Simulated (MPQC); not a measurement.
# H4N+ (ammonium): levels of theory compared

We compute a comparison of 5 runs (HF/STO-3G, HF/def2-SVP, BP86/6-31G*, PBE0/def2-SVP, PBE0/pcseg-2) of H4N+ (ammonium). 

The calculation is run with MPQC 2.3.1.

## Step 1: The structure to begin with

The species is H4N+ (5 atoms), typed as a singlet with charge +1. SMILES: `[NH4+]`. Geometry: relaxed at GFN2-xTB.

Bond lengths: N1–H2 1.030 Å, N1–H3 1.029 Å, N1–H4 1.030 Å, N1–H5 1.030 Å. Angles: H2–N1–H3 109.5°, H2–N1–H4 109.4°, H2–N1–H5 109.5°, H3–N1–H4 109.5°, H3–N1–H5 109.4°, H4–N1–H5 109.5°.

## Step 2: Energy and gradient at HF/STO-3G (run 1)

Input file mol.in:

```
% H4N
molecule<Molecule>: (
  symmetry = c1
  unit = angstrom
  { atoms geometry } = {
    N  [ 0.000080     0.000050    -0.000010 ]
    H  [ 0.455870    -0.450720     0.805650 ]
    H  [ -0.977900     0.217540     0.236550 ]
    H  [ 0.024080    -0.637350    -0.808220 ]
    H  [ 0.497880     0.870480    -0.233970 ]
  }
)
basis<GaussianBasisSet>: (
  name = "STO-3G"
  molecule = $:molecule
  basisdir = "."
  puream = yes
)
mpqc: (
  checkpoint = no
  savestate = no
  restart = no
  do_energy = yes
  do_gradient = yes
  optimize = no
  mole<CLHF>: (
    molecule = $:molecule
    basis = $:basis
    total_charge = 1
    memory = 1000000000
    print_evals = yes
    print_npa = yes
    maxiter = 120
    value_accuracy = 1e-08
    guess_wavefunction<CLHF>: (
      molecule = $:molecule
      total_charge = 1
      memory = 1000000000
      value_accuracy = 1e-3
      basis<GaussianBasisSet>: (
        name = "STO-2G"
        molecule = $:molecule
      )
    )
  )
)
```

The basis set STO-3G is read from a file made from the Basis Set Exchange's data (not shown).

Command:

```console
$ mpqc -o mol.out mol.in
```

Output:

```text
MPQC: Massively Parallel Quantum Chemistry
                                   Version 2.3.1

  Using IntegralV3 by default for molecular integrals evaluation

      CLSCF::init: total charge = 1

      docc = [ 5 ]
      nbasis = 9

  CLSCF::init: total charge = 1

  docc = [ 5 ]
  nbasis = 9

  Molecular formula H4N

[... 5 lines left out ...]
    do_energy     = yes
[... 28 lines left out ...]
      iter     2 energy =  -54.2520648099 delta = 1.21879e-01
[... 18 lines left out ...]
  iter     1 energy =  -55.8631187928 delta = 4.87341e-01
[... 3 lines left out ...]
  iter     5 energy =  -55.8680752962 delta = 3.43490e-05
[... 24 lines left out ...]
  Gradient of the MolecularEnergy:
[... 87 lines left out ...]
  input:                      0.01 0.01
```

Run time: 0.08 s. Hardware: 1 thread of Arm Neoverse V1, shared host.

## Step 3: Energy and gradient at HF/def2-SVP (run 2)

Input file job.in:

```
% emacs should use -*- KeyVal -*- mode
molecule<Molecule>: (
   symmetry = c1
   unit = angstrom
   { atoms geometry } = {
      N  [ 0.000080     0.000050    -0.000010 ]
      H  [ 0.455870    -0.450720     0.805650 ]
      H  [ -0.977900     0.217540     0.236550 ]
      H  [ 0.024080    -0.637350    -0.808220 ]
      H  [ 0.497880     0.870480    -0.233970 ]
   }
)
basis<GaussianBasisSet>: (
   name = "def2-SVP"
   molecule = $:molecule
   basisdir = "."
   puream = yes
)
mpqc: (
   checkpoint = no
   savestate = no
   restart = no
   do_energy = yes
   do_gradient = yes
   optimize = no
   mole<CLHF>: (
      molecule = $:molecule
      basis = $:basis
      total_charge = 1
      memory = 1000000000
      print_evals = yes
      print_npa = yes
      maxiter = 120
      value_accuracy = 1e-08
      guess_wavefunction<CLHF>: (
         molecule = $:molecule
         total_charge = 1
         memory = 1000000000
         value_accuracy = 1e-3
         basis<GaussianBasisSet>: (
            name = "STO-3G"
            molecule = $:molecule
         )
      )
   )
)
```

The basis set def2-SVP is read from a file made from the Basis Set Exchange's data (not shown).

Command:

```console
$ mpqc job.in > job.out
```

Output:

```text
MPQC: Massively Parallel Quantum Chemistry
                                   Version 2.3.1

  Using IntegralV3 by default for molecular integrals evaluation

      CLSCF::init: total charge = 1

      docc = [ 5 ]
      nbasis = 9

  CLSCF::init: total charge = 1

  docc = [ 5 ]
  nbasis = 34

  Molecular formula H4N

[... 5 lines left out ...]
    do_energy     = yes
[... 28 lines left out ...]
      iter     2 energy =  -55.8583283828 delta = 1.15541e-01
[... 7 lines left out ...]
      total scf energy =  -55.8680752955
[... 14 lines left out ...]
  iter     4 energy =  -56.4983273086 delta = 6.99664e-04
[... 3 lines left out ...]
  iter     8 energy =  -56.4983373728 delta = 3.13008e-07
[... 24 lines left out ...]
  Gradient of the MolecularEnergy:
[... 87 lines left out ...]
  input:                      0.01 0.01
```

Run time: 0.38 s. Hardware: 1 thread of Arm Neoverse V1, shared host.

## Step 4: Energy and gradient at BP86/6-31G(d) (spherical functions) (run 3)

Input file run.in:

```
% H4N
molecule<Molecule>: (
    symmetry = c1
    unit = angstrom
    { atoms geometry } = {
        N  [ 0.000080       0.000050      -0.000010 ]
        H  [ 0.455870      -0.450720       0.805650 ]
        H  [ -0.977900       0.217540       0.236550 ]
        H  [ 0.024080      -0.637350      -0.808220 ]
        H  [ 0.497880       0.870480      -0.233970 ]
    }
)
basis<GaussianBasisSet>: (
    name = "6-31G*"
    molecule = $:molecule
    basisdir = "."
    puream = yes
)
mpqc: (
    checkpoint = no
    savestate = no
    restart = no
    do_energy = yes
    do_gradient = yes
    optimize = no
    mole<CLKS>: (
        molecule = $:molecule
        basis = $:basis
        total_charge = 1
        memory = 1000000000
        print_evals = yes
        print_npa = yes
        maxiter = 120
        value_accuracy = 1e-08
        functional<StdDenFunctional>: ( name = "BP86" )
        integrator<RadialAngularIntegrator>: ( grid = xfine )
        guess_wavefunction<ExtendedHuckelWfn>: (
            molecule = $:molecule
            total_charge = 1
            multiplicity = 1
            basis<GaussianBasisSet>: (
                name = "STO-3G"
                molecule = $:molecule
            )
        )
    )
)
```

The basis set 6-31G* is read from a file made from the Basis Set Exchange's data (not shown).

Command:

```console
$ mpqc -o run.out run.in
```

Output:

```text
MPQC: Massively Parallel Quantum Chemistry
                                   Version 2.3.1

  Using IntegralV3 by default for molecular integrals evaluation

  CLSCF::init: total charge = 1

  docc = [ 5 ]
  nbasis = 22

  Molecular formula H4N

  The following keywords in "run.in" were ignored:
    mpqc:mole:guess_wavefunction:multiplicity

[... 37 lines left out ...]
  iter     1 energy =  -56.4832150629 delta = 1.55179e-01
[... 4 lines left out ...]
  Integrated electron density error = -0.000002845787
[... 1 line left out ...]
  Integrated electron density error = -0.000003129069
[... 1 line left out ...]
  Integrated electron density error = -0.000000356211
  iter     6 energy =  -56.8914574706 delta = 4.72174e-04
  Integrated electron density error = -0.000000025748
[... 1 line left out ...]
  Integrated electron density error = -0.000000025758
[... 1 line left out ...]
  Integrated electron density error = -0.000000025758
[... 16 lines left out ...]
  Integrated electron density error = -0.000000024452
[... 8 lines left out ...]
  Gradient of the MolecularEnergy:
[... 97 lines left out ...]
  input:                      0.01 0.01
```

Wall time 4.5 s (1 thread of Arm Neoverse V1, shared host).

Run 4 isn't shown in full; the table further down has it.

## Step 5: Energy and forces at PBE0/pcseg-2 (run 5)

Input file input.in:

```
% emacs should use -*- KeyVal -*- mode
molecule<Molecule>: (
   symmetry = c1
   unit = bohr
   { atoms geometry } = {
      N  [ 0.00015118     0.00009449    -0.00001890 ]
      H  [ 0.86146945    -0.85173736     1.52245785 ]
      H  [ -1.84796318     0.41109102     0.44701471 ]
      H  [ 0.04550461    -1.20441695    -1.52731445 ]
      H  [ 0.94085684     1.64496880    -0.44213922 ]
   }
)
basis<GaussianBasisSet>: (
   name = "pcseg-2"
   molecule = $:molecule
   basisdir = "."
   puream = yes
)
mpqc: (
   checkpoint = no
   savestate = no
   restart = no
   do_energy = yes
   do_gradient = yes
   optimize = no
   mole<CLKS>: (
      molecule = $:molecule
      basis = $:basis
      total_charge = 1
      memory = 1000000000
      print_evals = yes
      print_npa = yes
      maxiter = 120
      value_accuracy = 1e-08
      functional<SumDenFunctional>: (
         a0 = 0.25
         coefs = [ 0.75 1 ]
         funcs: [ <PBEXFunctional>: () <PBECFunctional>: () ]
      )
      integrator<RadialAngularIntegrator>: ( grid = xfine )
      guess_wavefunction<CLHF>: (
         molecule = $:molecule
         total_charge = 1
         memory = 1000000000
         value_accuracy = 1e-3
         basis<GaussianBasisSet>: (
            name = "STO-2G"
            molecule = $:molecule
         )
      )
   )
)
```

The basis set pcseg-2 is read from a file made from the Basis Set Exchange's data (not shown).

Command:

```console
$ mpqc -o input.out input.in
```

Output:

```text
MPQC: Massively Parallel Quantum Chemistry
                                   Version 2.3.1

  Using IntegralV3 by default for molecular integrals evaluation

      CLSCF::init: total charge = 1

      docc = [ 5 ]
      nbasis = 9

  CLSCF::init: total charge = 1

  docc = [ 5 ]
  nbasis = 86

  Molecular formula H4N

[... 14 lines left out ...]
  nuclear repulsion energy =   16.2800316745
[... 41 lines left out ...]
  iter     2 energy =  -56.8103572126 delta = 1.54666e-02
[... 9 lines left out ...]
  iter     7 energy =  -56.8560593660 delta = 2.88253e-06
[... 9 lines left out ...]
  iter    12 energy =  -56.8560593743 delta = 5.93343e-07
[... 6 lines left out ...]
  Integrated electron density error = -0.000000023135
[... 1 line left out ...]
  Integrated electron density error = -0.000000023135
  iter    17 energy =  -56.8560593744 delta = 4.74867e-08
  Integrated electron density error = -0.000000023135
[... 1 line left out ...]
  Integrated electron density error = -0.000000023135
[... 1 line left out ...]
  Integrated electron density error = -0.000000023135
[... 16 lines left out ...]
  Integrated electron density error = -0.000000023136
[... 8 lines left out ...]
  Gradient of the MolecularEnergy:
[... 99 lines left out ...]
  input:                       0.01  0.01
```

Run time: 95 s. Hardware: 1 thread of Arm Neoverse V1, shared host; peak memory 0.51 GiB.

## Step 6: All runs side by side

| run | level | starting guess | integration grid | energy (Eh) | HOMO energy (eV) | LUMO energy (eV) | HOMO–LUMO gap (eV) | wall time |
| --- | --- | --- | --- | --- | --- | --- | --- | --- |
| 1 | HF/STO-3G | STO-2G | – | -55.868075 | -27.27 | 6.22 | 33.49 | 0.08 s |
| 2 | HF/def2-SVP | STO-3G | – | -56.498337 | -27.17 | -2.53 | 24.63 | 0.38 s |
| 3 | BP86/6-31G* (spherical functions) | huckel STO-3G | xfine | -56.891457 | -21.11 | -6.17 | 14.95 | 4.5 s |
| 4 | PBE0/def2-SVP | STO-3G | xfine | -56.788642 | -22.73 | -5.51 | 17.23 | 10 s |
| 5 | PBE0/pcseg-2 | STO-2G | xfine | -56.856059 | -22.71 | -6.26 | 16.45 | 95 s |

## Step 7: Summary of results

| quantity | value |
| --- | --- |
| run 5: total energy | -56.85606 Eh |
| run 5: HOMO energy | -22.71 eV |
| run 5: LUMO energy | -6.26 eV |
| run 5: HOMO–LUMO gap | 16.45 eV |
| run 5: largest force on an atom | 0.311 eV/Å |

The HOMO–LUMO gap runs from 14.95 eV (BP86/6-31G*) to 33.49 eV (HF/STO-3G). Basis or surroundings differ between these two runs. Totals of different functionals can't be ranked against each other. All runs together took 1.8 min, the longest 95 s.
